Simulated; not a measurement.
Born–Oppenheimer molecular dynamics of ClH$_{4}$NSi (7 atoms, charge 0, multiplicity 1). It starts from a relaxed structure.

Level of theory: RKS B3LYP/def2-SVP.

| Quantity | Value |
| --- | --- |
| ensemble | NVT, Langevin thermostat |
| time step | 0.25 fs |
| steps asked | 250 |
| set temperature | 300 K |
| friction | 0.02 /fs |
| masses | H 10 u |
| seed | 283545 |

Frames 1.25 fs apart, positions in Å.

Velocities at 35 fs (Å/ps):

```
Si 1.83 2.84 1.11
H 2.06 -6.71 -4.55
Cl -0.94 0.69 -4.05
H 2.97 -4.49 -7.44
N 1.93 -1.12 -6.02
H -0.35 -6.14 -1.16
H -6.57 0.02 -2.07
```

```xyz
7
Properties=species:S:1:pos:R:3 time_fs=35 energy_less_start_eV=0.179 T=227
Si -0.045 -0.109 -0.067
H -0.156 -0.012 1.425
Cl 2.060 -0.018 -0.507
H -0.454 1.197 -0.714
N -1.054 -1.395 -0.583
H -0.821 -2.328 -0.236
H -1.392 -1.550 -1.506
7
Properties=species:S:1:pos:R:3 time_fs=36.25 energy_less_start_eV=0.168 T=202
Si -0.043 -0.105 -0.066
H -0.152 -0.022 1.420
Cl 2.059 -0.018 -0.512
H -0.450 1.190 -0.724
N -1.052 -1.397 -0.589
H -0.820 -2.334 -0.238
H -1.400 -1.549 -1.508
7
Properties=species:S:1:pos:R:3 time_fs=37.5 energy_less_start_eV=0.157 T=190
Si -0.043 -0.101 -0.066
H -0.147 -0.030 1.417
Cl 2.057 -0.019 -0.516
H -0.447 1.183 -0.730
N -1.050 -1.400 -0.594
H -0.819 -2.338 -0.240
H -1.407 -1.546 -1.511
7
Properties=species:S:1:pos:R:3 time_fs=38.75 energy_less_start_eV=0.146 T=186
Si -0.044 -0.096 -0.065
H -0.145 -0.039 1.414
Cl 2.056 -0.019 -0.520
H -0.443 1.174 -0.736
N -1.047 -1.404 -0.597
H -0.819 -2.344 -0.242
H -1.416 -1.542 -1.515
7
Properties=species:S:1:pos:R:3 time_fs=40 energy_less_start_eV=0.135 T=193
Si -0.044 -0.091 -0.066
H -0.143 -0.046 1.412
Cl 2.056 -0.019 -0.525
H -0.443 1.166 -0.743
N -1.043 -1.408 -0.597
H -0.819 -2.347 -0.246
H -1.424 -1.538 -1.521
7
Properties=species:S:1:pos:R:3 time_fs=41.25 energy_less_start_eV=0.130 T=189
Si -0.044 -0.086 -0.066
H -0.141 -0.051 1.410
Cl 2.054 -0.018 -0.529
H -0.442 1.160 -0.750
N -1.040 -1.412 -0.596
H -0.817 -2.350 -0.252
H -1.433 -1.532 -1.528
7
Properties=species:S:1:pos:R:3 time_fs=42.5 energy_less_start_eV=0.133 T=200
Si -0.042 -0.083 -0.064
H -0.139 -0.056 1.409
Cl 2.054 -0.018 -0.534
H -0.443 1.154 -0.757
N -1.037 -1.416 -0.596
H -0.815 -2.355 -0.258
H -1.440 -1.525 -1.536
7
Properties=species:S:1:pos:R:3 time_fs=43.75 energy_less_start_eV=0.141 T=206
Si -0.039 -0.078 -0.062
H -0.138 -0.060 1.409
Cl 2.054 -0.018 -0.539
H -0.442 1.147 -0.764
N -1.034 -1.421 -0.596
H -0.814 -2.358 -0.265
H -1.447 -1.516 -1.541
7
Properties=species:S:1:pos:R:3 time_fs=45 energy_less_start_eV=0.150 T=228
Si -0.034 -0.074 -0.061
H -0.136 -0.065 1.407
Cl 2.055 -0.018 -0.543
H -0.445 1.142 -0.769
N -1.031 -1.424 -0.597
H -0.814 -2.360 -0.273
H -1.455 -1.504 -1.545
7
Properties=species:S:1:pos:R:3 time_fs=46.25 energy_less_start_eV=0.157 T=255
Si -0.029 -0.070 -0.061
H -0.136 -0.071 1.404
Cl 2.057 -0.018 -0.547
H -0.452 1.136 -0.775
N -1.028 -1.428 -0.600
H -0.813 -2.362 -0.282
H -1.458 -1.493 -1.548
7
Properties=species:S:1:pos:R:3 time_fs=47.5 energy_less_start_eV=0.160 T=272
Si -0.023 -0.066 -0.062
H -0.137 -0.079 1.401
Cl 2.058 -0.017 -0.550
H -0.462 1.133 -0.782
N -1.024 -1.430 -0.604
H -0.810 -2.366 -0.293
H -1.459 -1.481 -1.550
7
Properties=species:S:1:pos:R:3 time_fs=48.75 energy_less_start_eV=0.159 T=261
Si -0.019 -0.063 -0.064
H -0.140 -0.087 1.399
Cl 2.059 -0.016 -0.553
H -0.472 1.131 -0.787
N -1.020 -1.433 -0.609
H -0.808 -2.371 -0.301
H -1.456 -1.469 -1.552
```

Of the whole run (62 fs, mean temperature of the second half 264 K): The mean temperature of the second half is 12 % below the set value. A run of 0.062 ps of so small a system gives no equilibrium averages.

The run took 7.8 min on 1 thread of Arm Neoverse V1 (shared host), peak memory 0.12 GiB.
